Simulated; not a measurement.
Input (wB97X-V/def2-TZVPD):

Input:
```yaml
crystal:
  periodic: [false, false, false]
  atoms:
    - {symbol: O, position_ang: [0.00640950, 0.00082813, 1.39432741]}
    - {symbol: C, position_ang: [0.00085310, 0.00011022, 0.18558322]}
    - {symbol: C, position_ang: [-0.00523531, 1.28535289, -0.61238490]}
    - {symbol: C, position_ang: [-0.00038784, -1.28607943, -0.61087992]}
    - {symbol: H, position_ang: [0.00270891, 2.14131370, 0.05812234]}
    - {symbol: H, position_ang: [-0.00216275, -2.14124313, 0.06068828]}
    - {symbol: H, position_ang: [-0.88988472, 1.32626971, -1.25304413]}
    - {symbol: H, position_ang: [0.86529604, 1.32407970, -1.27214134]}
    - {symbol: H, position_ang: [0.87833452, -1.32776204, -1.25959603]}
    - {symbol: H, position_ang: [-0.87694764, -1.32558514, -1.26255881]}
basis:
  gaussian:
    orbitals: def2-TZVPD
hamiltonian:
  xc: {name: wB97X-V}
magnetization: {spin_polarized: true, initial_magnetization: 2}
```

Output:

```
Functional definition: wB97X-V
integrals: 0.13 GiB planned
1012 factors; their error is unknown
integrals: 0.16 GiB planned
409 factors; integrals over basis functions are off by at most 1.6e-5 eV
mean field: 1.72 GiB planned
mean field evaluation 1: about -5249.2409 eV, gradient 2.7e1 eV
mean field evaluation 2: about -5251.2344 eV, gradient 1.8e1 eV
mean field evaluation 4: about -5252.4434 eV, gradient 2.1e0 eV
mean field evaluation 8: about -5252.4820 eV, gradient 1.0e-1 eV
mean field evaluation 16: about -5252.4635 eV, gradient 1.1e-4 eV
mean field -5252.46349941 eV, -193.0244733558 hartree, gradient 4.7e-5 eV, S^2 2.006824; 0 other end points of the search recorded, 0 dependent functions left out
reference -5252.46349809 eV, -193.0244733071 hartree; 17, 15 occupied and 188, 190 virtual orbitals, 1012 factors
Total energy: -5252.46349809 eV, -193.0244733071 hartree
```

This state (charge 0, triplet) is run at the relaxed geometry of the species with charge 0 and multiplicity 1, and is a spin state other than that species' own.
